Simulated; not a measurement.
Input file for the program: R-CCSD(T)/aug-cc-pV(D+d)Z on CH4 (SMILES C) with ghost functions, monomers drawn apart or pushed together. Files ending in .json are basis or fitting sets from the Basis Set Exchange.

Input:
```yaml
crystal:
  periodic: [false, false, false]
  atoms:
    - {symbol: C, position_ang: [0.19900332, 0.13941699, 0.07197742]}
    - {symbol: H, position_ang: [0.34348482, 0.56293121, -0.92090744]}
    - {symbol: H, position_ang: [0.34083633, 0.91552429, 0.82239711]}
    - {symbol: H, position_ang: [-0.81051269, -0.26232780, 0.14999723]}
    - {symbol: H, position_ang: [0.92211117, -0.65928477, 0.23290106]}
basis:
  gaussian:
    orbitals: aug-cc-pV_D+d_Z.json
    ghost_atoms:
      - {symbol: Si, position_ang: [-0.32709897, -0.84717786, 6.76081011]}
      - {symbol: Cl, position_ang: [0.11437055, 1.15891064, 6.99416439]}
      - {symbol: H, position_ang: [0.80478173, -1.50053332, 6.07713912]}
      - {symbol: H, position_ang: [-1.55798572, -0.96701977, 5.95718871]}
      - {symbol: H, position_ang: [-0.52739199, -1.43309710, 8.10075023]}
magnetization: {spin_polarized: false}
correlation: {method: ccsd_t, electrons: outside_noble_gas}
scf: {lower_state_search: off}
```

It printed:

```
Functional definition: HF
[...]
these checks for a lower state are left out or cut short: stability, starts, cluster_reference, orbital_swaps, neighbouring_geometries, increment
integrals: 0.34 GiB planned
1181 factors; integrals over basis functions are off by at most 1.5e-3 eV
mean field: 0.24 GiB planned
mean field evaluation 1: about -1092.4786 eV, gradient 2.4e1 eV
mean field evaluation 2: about -1092.4786 eV, gradient 2.4e1 eV
mean field evaluation 4: about -1093.8763 eV, gradient 1.5e0 eV
mean field evaluation 8: about -1093.8879 eV, gradient 1.9e-4 eV
mean field -1093.88788096 eV, -40.1996381615 hartree, gradient 8.7e-7 eV, S^2 0.000000; 0 other end points of the search recorded, 0 dependent functions left out
1 core orbitals not correlated
reference -1093.88788096 eV, -40.1996381615 hartree; 4, 4 occupied and 145, 145 virtual orbitals, 1181 factors
second order -4.56952397 eV of doubles, -0.00000000 eV of singles
coupled cluster: 1.01 GiB planned
cycle   1  -5.04393229 eV  change   -4.7e-1 eV  update   4.2e-2
cycle   2  -5.19365829 eV  change   -1.5e-1 eV  update   1.3e-2
cycle   3  -5.20456647 eV  change   -1.1e-2 eV  update   2.9e-3
cycle   4  -5.20481512 eV  change   -2.5e-4 eV  update   7.9e-4
cycle   5  -5.20480388 eV  change    1.1e-5 eV  update   1.9e-4
cycle   6  -5.20483989 eV  change   -3.6e-5 eV  update   5.4e-5
cycle   7  -5.20485641 eV  change   -1.7e-5 eV  update   1.1e-5
cycle   8  -5.20485900 eV  change   -2.6e-6 eV  update   2.8e-6
perturbative correction -0.12228809 eV, -0.0044940046 hartree
Total energy: -1099.21502805 eV, -40.3954072062 hartree
Checks for a lower state left out: stability, starts, cluster_reference, orbital_swaps, neighbouring_geometries, increment
```

The calculation finished and met its thresholds.

Cost: about 11 core-seconds (a rough figure).
